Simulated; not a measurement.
Cost against result

The pair of H$_{3}$O⁺ (SMILES [OH3+], atoms 1–4) and CO$_{2}$ (SMILES O=C=O, atoms 5–7), both closed shells, in one local arrangement (a lower one may exist), relaxed at PBE0-D4/def2-TZVP:

O1  (0.146, 0.059, -1.545)
H2  (-0.637, 0.385, -2.022)
H3  (0.506, -0.745, -1.958)
H4  (-0.001, -0.031, -0.531)
O5  (0.225, 0.405, 3.107)
C6  (0.002, 0.118, 2.028)
O7  (-0.242, -0.192, 0.922)
(Å)

Interaction energies are counterpoise-corrected; the time is that of the whole pair.

Program: an electronic-structure code. Basis: as named in each row. Cores are frozen in the correlated methods. B3LYP uses VWN-RPA correlation. Extrapolation: Hartree–Fock as exp(−7.88 √X), correlation as X^−2.97.

Times are rough, for one single point on 4 threads of a shared host (Arm Neoverse V1).

The estimate by CCSD(T) at an estimated basis limit (MP2 extrapolated from triple and quadruple zeta, plus CCSD(T) − MP2 in triple zeta) is -72.5 kJ/mol.

| method | basis | time (s) | interaction energy (kJ/mol) | method less estimate |
| --- | --- | --- | --- | --- |
| HF | STO-3G | under 1 | -104.0 | -31.5 |
| PBE-D4 | STO-3G | under 1 | -123.6 | -51.0 |
| SPW92 | def2-SVP | under 1 | -99.4 | -26.9 |
| B3LYP-D4 | 6-31G | under 1 | -92.5 | -20.0 |
| PBE-D4 | def2-SVP | under 1 | -82.5 | -9.9 |
| PBE0-D4 | def2-SVP | under 1 | -81.4 | -8.9 |
| CCSD(T) | def2-SVP | under 1 | -70.2 | 2.4 |
| PBE-D4 | def2-TZVPPD | 1 | -77.8 | -5.2 |
| revPBE-D4 | def2-TZVPPD | 1 | -72.5 | 0.0 |
| BLYP-D4 | def2-TZVPPD | 1 | -75.7 | -3.1 |
| wB97M-V | def2-SVP | 1 | -80.1 | -7.6 |
| PBE0-D4 | def2-TZVPPD | 1 | -76.9 | -4.4 |
| HSE06-D4 | def2-TZVPPD | 1 | -76.8 | -4.3 |
| B3LYP-D4 | def2-TZVPPD | 2 | -76.6 | -4.1 |
| r2SCAN-D4 | def2-TZVPPD | 2 | -75.1 | -2.5 |
| B2PLYP | def2-TZVPPD | 3 | -72.6 | 0.0 |
| wB97X-V | def2-TZVPPD | 4 | -73.8 | -1.2 |
| B97M-V | def2-TZVPPD | 4 | -72.9 | -0.3 |
| wB97M-V | def2-TZVPPD | 4 | -73.6 | -1.1 |
| MP2 | def2-QZVPPD | 7 | -71.4 | 1.1 |
| CCSD(T) | def2-TZVPPD | 39 | -70.3 | 2.3 |

The T1 diagnostic stays at or below 0.019.
